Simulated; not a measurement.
**Nudged elastic band run: BH$_{6}$P**

input.yaml

```yaml
crystal:
  periodic: [false, false, false]
  atoms:
    - { symbol: B, position_ang: [0.000826, 0.047794, 0.159739] }
    - { symbol: H, position_ang: [-0.012875, 0.663868, 1.20342] }
    - { symbol: H, position_ang: [1.049895, -0.086724, -0.419025] }
    - { symbol: H, position_ang: [-1.039892, -0.123463, -0.425663] }
    - { symbol: P, position_ang: [0.108645, -2.602123, 1.091529] }
    - { symbol: H, position_ang: [-0.552913, -2.661945, -0.167569] }
    - { symbol: H, position_ang: [1.405859, -2.50075, 0.512258] }
    - { symbol: H, position_ang: [-0.062544, -1.159057, 1.287612] }
basis:
  gaussian: { orbitals: def2-SVP }
hamiltonian:
  xc: r2scan
  dispersion: d4
neb:
  order_check: false
  images: 9
  f_tol: 0.03
  max_iterations: 60
  final_atoms:
    - { symbol: B, position_ang: [0.17714492, -0.80708094, -0.38595609] }
    - { symbol: H, position_ang: [-0.35051046, 1.22259211, 2.21365525] }
    - { symbol: H, position_ang: [1.16861931, -0.12334687, -0.43124215] }
    - { symbol: H, position_ang: [-0.89925084, -0.35929406, -0.6920125] }
    - { symbol: P, position_ang: [0.26882635, -2.48202588, 0.40503953] }
    - { symbol: H, position_ang: [-0.66487739, -3.30540846, -0.27214303] }
    - { symbol: H, position_ang: [1.49936197, -3.05746971, 0.00076617] }
    - { symbol: H, position_ang: [-0.30231287, 0.48963381, 2.40419383] }
  initial_path:
    images:
      - { positions_ang: [[0.000826, 0.047794, 0.159739], [-0.012875, 0.663868, 1.20342], [1.049895, -0.086724, -0.419025], [-1.039892, -0.123463, -0.425663], [0.108645, -2.602123, 1.091529], [-0.552913, -2.661945, -0.167569], [1.405859, -2.50075, 0.512258], [-0.062544, -1.159057, 1.287612]] }
      - { positions_ang: [[-0.00032896, 0.03640902, 0.12346342], [-0.0103649, 0.53572963, 1.26633904], [1.04466669, -0.07298416, -0.45915512], [-1.03935846, -0.1038107, -0.4631974], [0.10631045, -2.49948147, 1.01697365], [-0.5765316, -2.71587171, -0.15960598], [1.41430993, -2.50575704, 0.55391848], [-0.04170214, -1.09663358, 1.3635649]] }
      - { positions_ang: [[-0.00148392, 0.02502405, 0.08718783], [-0.00785481, 0.40759126, 1.32925809], [1.03943838, -0.05924431, -0.49928524], [-1.03882493, -0.0841584, -0.50073179], [0.1039759, -2.39683994, 0.94241831], [-0.60015021, -2.76979842, -0.15164296], [1.42276086, -2.51076408, 0.59557897], [-0.02086027, -1.03421017, 1.4395178]] }
      - { positions_ang: [[-0.00263887, 0.01363907, 0.05091225], [-0.00534471, 0.27945289, 1.39217713], [1.03421006, -0.04550447, -0.53941536], [-1.03829139, -0.0645061, -0.53826619], [0.10164135, -2.2941984, 0.86786296], [-0.62376881, -2.82372513, -0.14367993], [1.43121178, -2.51577111, 0.63723945], [-1.841e-05, -0.97178675, 1.51547069]] }
      - { positions_ang: [[-0.00379383, 0.0022541, 0.01463666], [-0.00283461, 0.15131453, 1.45509618], [1.02898175, -0.03176462, -0.57954549], [-1.03775785, -0.0448538, -0.57580058], [0.09930679, -2.19155687, 0.79330761], [-0.64738742, -2.87765184, -0.13571691], [1.43966271, -2.52077815, 0.67889993], [0.02082346, -0.90936334, 1.59142359]] }
      - { positions_ang: [[-0.00494879, -0.00913088, -0.02163892], [-0.00032452, 0.02317616, 1.51801522], [1.02375344, -0.01802478, -0.61967561], [-1.03722431, -0.0252015, -0.61333498], [0.09697224, -2.08891534, 0.71875227], [-0.67100602, -2.93157855, -0.12775389], [1.44811364, -2.52578519, 0.72056042], [0.04166532, -0.84693992, 1.66737649]] }
      - { positions_ang: [[0.03146995, -0.16872089, -0.09450235], [-0.0703617, 0.26305935, 1.65714323], [1.05272661, -0.0390892, -0.58198892], [-1.00962962, -0.09202001, -0.62907048], [0.13134306, -2.16753745, 0.65600972], [-0.6697803, -3.00634453, -0.15663172], [1.45836331, -2.63212209, 0.57660157], [-0.02713032, -0.57962518, 1.81473996]] }
      - { positions_ang: [[0.0678887, -0.3283109, -0.16736579], [-0.14039889, 0.50294254, 1.79627123], [1.08169979, -0.06015361, -0.54430223], [-0.98203492, -0.15883852, -0.64480599], [0.16571388, -2.24615955, 0.59326717], [-0.66855457, -3.08111051, -0.18550955], [1.46861297, -2.738459, 0.43264272], [-0.09592595, -0.31231043, 1.96210343]] }
      - { positions_ang: [[0.10430744, -0.48790092, -0.24022922], [-0.21043608, 0.74282573, 1.93539924], [1.11067296, -0.08121803, -0.50661553], [-0.95444023, -0.22565704, -0.66054149], [0.2000847, -2.32478166, 0.53052462], [-0.66732884, -3.15587649, -0.21438737], [1.47886264, -2.8447959, 0.28868387], [-0.16472159, -0.04499569, 2.10946689]] }
      - { positions_ang: [[0.14072618, -0.64749093, -0.31309266], [-0.28047327, 0.98270892, 2.07452725], [1.13964613, -0.10228245, -0.46892884], [-0.92684553, -0.29247555, -0.676277], [0.23445552, -2.40340377, 0.46778208], [-0.66610311, -3.23064247, -0.2432652], [1.4891123, -2.95113281, 0.14472502], [-0.23351723, 0.22231906, 2.25683036]] }
      - { positions_ang: [[0.17714492, -0.80708094, -0.38595609], [-0.35051046, 1.22259211, 2.21365525], [1.16861931, -0.12334687, -0.43124215], [-0.89925084, -0.35929406, -0.6920125], [0.26882635, -2.48202588, 0.40503953], [-0.66487739, -3.30540846, -0.27214303], [1.49936197, -3.05746971, 0.00076617], [-0.30231287, 0.48963381, 2.40419383]] }
```

Command:

```bash
$ dft run input.yaml --threads 2 --pin off --max-ram 3072MiB --backend cpu --events-out ev --progress --plain --runs-dir out
```

Output, in part (warnings, iteration lines, the closing report on the highest movable image, with atoms numbered from 0):

```
NEB end point (image 0): max|allowed force component| = 1.929e-2 eV/Å (the criterion of neb.relax_end_points is 1.000e-2)
NEB end point (image 10): max|allowed force component| = 2.514e-2 eV/Å (the criterion of neb.relax_end_points is 1.000e-2)
NEB iter   1: max|band force component| = 4.234e0 eV/Å  barrier→ = 2.4992 eV  barrier← = 2.5675 eV  Δτ_max = 0.1955 Å  (265 SCF iters)
NEB iter   2: max|band force component| = 2.173e0 eV/Å  barrier→ = 1.3474 eV  barrier← = 1.4157 eV  Δτ_max = 0.2000 Å  (249 SCF iters)
NEB iter   3: max|band force component| = 2.102e0 eV/Å  barrier→ = 0.8362 eV  barrier← = 0.9045 eV  Δτ_max = 0.2000 Å  (256 SCF iters)
NEB iter   4: max|band force component| = 2.063e0 eV/Å  barrier→ = 0.7016 eV  barrier← = 0.7699 eV  Δτ_max = 0.1035 Å  (251 SCF iters)
NEB iter   5: max|band force component| = 1.072e0 eV/Å  barrier→ = 0.4331 eV  barrier← = 0.5014 eV  Δτ_max = 0.2000 Å  (238 SCF iters)
NEB iter   6: max|band force component| = 2.527e0 eV/Å  barrier→ = 0.2561 eV  barrier← = 0.3244 eV  Δτ_max = 0.1002 Å  (243 SCF iters)
NEB iter   7: max|band force component| = 7.027e-1 eV/Å  barrier→ = 0.2616 eV  barrier← = 0.3299 eV  Δτ_max = 0.2000 Å  (240 SCF iters)
NEB iter   8: max|band force component| = 3.457e-1 eV/Å  barrier→ = 0.2676 eV  barrier← = 0.3358 eV  CI = image 2  Δτ_max = 0.0845 Å  (237 SCF iters)
NEB iter   9: max|band force component| = 6.001e-1 eV/Å  barrier→ = 0.2612 eV  barrier← = 0.3295 eV  CI = image 2  Δτ_max = 0.0374 Å  (242 SCF iters)
NEB iter  10: max|band force component| = 8.726e-2 eV/Å  barrier→ = 0.2589 eV  barrier← = 0.3272 eV  CI = image 2  Δτ_max = 0.0423 Å  (239 SCF iters)
NEB iter  11: max|band force component| = 6.725e-2 eV/Å  barrier→ = 0.2558 eV  barrier← = 0.3241 eV  CI = image 2  Δτ_max = 0.0423 Å  (239 SCF iters)
NEB iter  12: max|band force component| = 4.880e-2 eV/Å  barrier→ = 0.2522 eV  barrier← = 0.3205 eV  CI = image 2  Δτ_max = 0.0423 Å  (236 SCF iters)
NEB iter  13: max|band force component| = 5.728e-2 eV/Å  barrier→ = 0.2488 eV  barrier← = 0.3171 eV  CI = image 2  Δτ_max = 0.0423 Å  (234 SCF iters)
NEB iter  14: max|band force component| = 8.052e-2 eV/Å  barrier→ = 0.2455 eV  barrier← = 0.3138 eV  CI = image 2  Δτ_max = 0.0211 Å  (233 SCF iters)
NEB iter  15: max|band force component| = 9.759e-2 eV/Å  barrier→ = 0.2440 eV  barrier← = 0.3123 eV  CI = image 2  Δτ_max = 0.0106 Å  (233 SCF iters)
NEB iter  16: max|band force component| = 1.064e-1 eV/Å  barrier→ = 0.2433 eV  barrier← = 0.3116 eV  CI = image 2  Δτ_max = 0.0106 Å  (232 SCF iters)
NEB iter  17: max|band force component| = 1.032e-1 eV/Å  barrier→ = 0.2426 eV  barrier← = 0.3109 eV  CI = image 2  Δτ_max = 0.0211 Å  (232 SCF iters)
NEB iter  18: max|band force component| = 1.042e-1 eV/Å  barrier→ = 0.2413 eV  barrier← = 0.3096 eV  CI = image 2  Δτ_max = 0.0106 Å  (240 SCF iters)
NEB iter  19: max|band force component| = 1.029e-1 eV/Å  barrier→ = 0.2407 eV  barrier← = 0.3090 eV  CI = image 2  Δτ_max = 0.0211 Å  (234 SCF iters)
NEB iter  20: max|band force component| = 1.085e-1 eV/Å  barrier→ = 0.2396 eV  barrier← = 0.3078 eV  CI = image 2  Δτ_max = 0.0423 Å  (232 SCF iters)
NEB iter  21: max|band force component| = 1.212e-1 eV/Å  barrier→ = 0.2378 eV  barrier← = 0.3060 eV  CI = image 2  Δτ_max = 0.0849 Å  (233 SCF iters)
NEB iter  22: max|band force component| = 2.505e-1 eV/Å  barrier→ = 0.2365 eV  barrier← = 0.3048 eV  CI = image 2  Δτ_max = 0.0424 Å  (240 SCF iters)
NEB iter  23: max|band force component| = 1.744e-1 eV/Å  barrier→ = 0.2364 eV  barrier← = 0.3046 eV  CI = image 2  Δτ_max = 0.0846 Å  (232 SCF iters)
NEB iter  24: max|band force component| = 4.429e-1 eV/Å  barrier→ = 0.2359 eV  barrier← = 0.3042 eV  CI = image 2  Δτ_max = 0.0420 Å  (239 SCF iters)
NEB iter  25: max|band force component| = 3.241e-1 eV/Å  barrier→ = 0.2359 eV  barrier← = 0.3042 eV  CI = image 2  Δτ_max = 0.0422 Å  (233 SCF iters)
NEB iter  26: max|band force component| = 8.643e-2 eV/Å  barrier→ = 0.2359 eV  barrier← = 0.3042 eV  CI = image 2  Δτ_max = 0.0839 Å  (224 SCF iters)
NEB iter  27: max|band force component| = 2.656e-1 eV/Å  barrier→ = 0.2359 eV  barrier← = 0.3042 eV  CI = image 2  Δτ_max = 0.0429 Å  (223 SCF iters)
NEB iter  28: max|band force component| = 8.957e-2 eV/Å  barrier→ = 0.2359 eV  barrier← = 0.3042 eV  CI = image 2  Δτ_max = 0.0839 Å  (221 SCF iters)
NEB iter  29: max|band force component| = 1.327e-1 eV/Å  barrier→ = 0.2359 eV  barrier← = 0.3042 eV  CI = image 2  Δτ_max = 0.0422 Å  (214 SCF iters)
NEB iter  30: max|band force component| = 9.534e-2 eV/Å  barrier→ = 0.2359 eV  barrier← = 0.3042 eV  CI = image 2  Δτ_max = 0.0421 Å  (219 SCF iters)
NEB iter  31: max|band force component| = 6.360e-2 eV/Å  barrier→ = 0.2359 eV  barrier← = 0.3042 eV  CI = image 2  Δτ_max = 0.0422 Å  (219 SCF iters)
NEB iter  32: max|band force component| = 6.554e-2 eV/Å  barrier→ = 0.2359 eV  barrier← = 0.3042 eV  CI = image 2  Δτ_max = 0.0211 Å  (221 SCF iters)
NEB iter  33: max|band force component| = 4.989e-2 eV/Å  barrier→ = 0.2359 eV  barrier← = 0.3042 eV  CI = image 2  Δτ_max = 0.0211 Å  (187 SCF iters)
NEB iter  34: max|band force component| = 2.863e-2 eV/Å  barrier→ = 0.2359 eV  barrier← = 0.3042 eV  CI = image 2  Δτ_max = 0.0000 Å  (420 SCF iters)
Total energy: -10056.10581234 eV, -369.5550723302 hartree
Atom 0 at    -0.043398    -0.286288     0.178926 Å, force    -0.000014    -0.000005    -0.000000 eV/Å
Atom 1 at     0.100438     0.478270     1.173525 Å, force     0.000004     0.000001     0.000002 eV/Å
Atom 2 at     0.902211    -0.166004    -0.550868 Å, force     0.000003     0.000004     0.000005 eV/Å
Atom 3 at    -1.204639    -0.189041    -0.127318 Å, force     0.000001    -0.000003    -0.000005 eV/Å
Atom 4 at    -0.087578    -2.357519     0.871222 Å, force     0.000001     0.000001    -0.000001 eV/Å
Atom 5 at    -0.243525    -2.621446    -0.518311 Å, force    -0.000002    -0.000002    -0.000000 eV/Å
Atom 6 at     1.323919    -2.577137     0.838327 Å, force    -0.000001    -0.000003    -0.000000 eV/Å
Atom 7 at     0.149573    -0.703235     1.376798 Å, force     0.000008     0.000007    -0.000000 eV/Å
Dipole moment:     0.146432    -0.114303     0.099557 e Å
```

The forces met the threshold. The profile has 3 maxima (images 2, 5, 7) with wells between them (images 4, 6): this band takes more than one step, which may be the mechanism or a detour left from its start path. A vibrational analysis at the climbing image gives one clearly imaginary mode, 649i cm⁻¹: a first-order saddle point. The orbitals stay closed-shell, which can raise the energy where a bond breaks towards radicals; this wasn't checked here.

Final band (atoms are numbered from 1 in the order of the input):

| image | path coordinate (Å) | energy (eV) | B1–H2 (Å) | P5–H8 (Å) | B1–P5 (Å) |
| --- | --- | --- | --- | --- | --- |
| 0 | 0.00 | 0.000 | 1.21 | 1.47 | 2.81 |
| 1 | 0.64 | 0.006 | 1.22 | 1.48 | 2.67 |
| 2 | 1.27 | 0.236 | 1.26 | 1.75 | 2.18 |
| 3 | 1.97 | -0.022 | 1.39 | 2.35 | 1.98 |
| 4 | 2.67 | -0.054 | 1.39 | 2.60 | 1.96 |
| 5 | 3.36 | 0.008 | 1.44 | 2.33 | 1.99 |
| 6 | 4.06 | -0.036 | 1.40 | 2.65 | 1.96 |
| 7 | 4.76 | 0.048 | 1.79 | 2.93 | 1.93 |
| 8 | 5.46 | -0.013 | 2.43 | 3.30 | 1.88 |
| 9 | 6.16 | -0.059 | 2.96 | 3.69 | 1.86 |
| 10 | 6.86 | -0.068 | 3.34 | 3.63 | 1.85 |

Time of the run: 5.2 min on 2 threads of Intel(R) Xeon(R) Platinum 8259CL CPU @ 2.50GHz (Skylake/Cascade Lake) (shared host), peak memory 0.14 GiB.
